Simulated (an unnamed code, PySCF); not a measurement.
## What different calculations give for BCl3 (SMILES ClB(Cl)Cl)

**Molecular properties.** Dipole moment: 0.00 D (M06-2X/def2-TZVPD, PySCF) [1]. Dipole moment: 0.00 D (PBE/def2-TZVPD, PySCF) [2]. Dipole moment: 0.00 D (PBE/def2-TZVPD, PySCF) [1]. Dipole moment: 0.00 D (r2SCAN/def2-TZVPD, PySCF) [2]. Highest occupied level: -10.51 eV (M06-2X/def2-TZVPD, PySCF) [1]. Highest occupied level: -7.73 eV (PBE/def2-TZVPD, PySCF) [1]. Highest occupied level: -7.71 eV (PBE/def2-TZVPD, PySCF) [2]. Highest occupied level: -8.05 eV (r2SCAN/def2-TZVPD, PySCF) [2]. Mean static polarisability: 55.5 bohr³ (M06-2X/def2-TZVPD, PySCF) [1]. Mean static polarisability: 58.5 bohr³ (PBE/def2-TZVPD, PySCF) [1]. Mean static polarisability: 58.2 bohr³ (PBE/def2-TZVPD, PySCF) [2]. Mean static polarisability: 56.2 bohr³ (r2SCAN/def2-TZVPD, PySCF) [2]. Orbital gap: 9.54 eV (M06-2X/def2-TZVPD, PySCF) [1]. Orbital gap: 4.97 eV (PBE/def2-TZVPD, PySCF) [2]. Orbital gap: 4.95 eV (PBE/def2-TZVPD, PySCF) [1]. Orbital gap: 5.61 eV (r2SCAN/def2-TZVPD, PySCF) [2]. Atomisation energy: 325.6 kcal/mol (CCSD(T)/CBS(cc-pV(Q+d)Z,cc-pV(5+d)Z) + [CCSDT(Q) - CCSD(T)]/cc-pV(D+d)Z + core + X2C, the unnamed code) [3]. Atomisation energy De: 323.7 kcal/mol (CCSD(T)/CBS(cc-pV(T+d)Z,cc-pV(Q+d)Z), the unnamed code) [4]. Dipole moment: 0.0 D (measured (NIST CCCBDB, as tabulated in the package chemicals)) [5]. Vertical electron affinity (to the doublet; negative means unbound): -0.15 eV (RI-MP2/CBS(aug-cc-pV(T+d)Z,aug-cc-pV(Q+d)Z)+[CCSD(T)-MP2]/aug-cc-pV(T+d)Z, the unnamed code) [4].

[1] gas phase, geometry TPSSh-D3(BJ)/def2-SVP. [2] gas phase, geometry PBE0-D3(BJ)/def2-SVP. [3] electronic, to ground-state atoms. No spin-orbit coupling. [4] geometry B3LYP-D3(BJ)/def2-TZVP (unnamed code). Frozen core, no spin-orbit coupling. [5] gas phase.

Levels differ between rows, so values are not all on one footing.
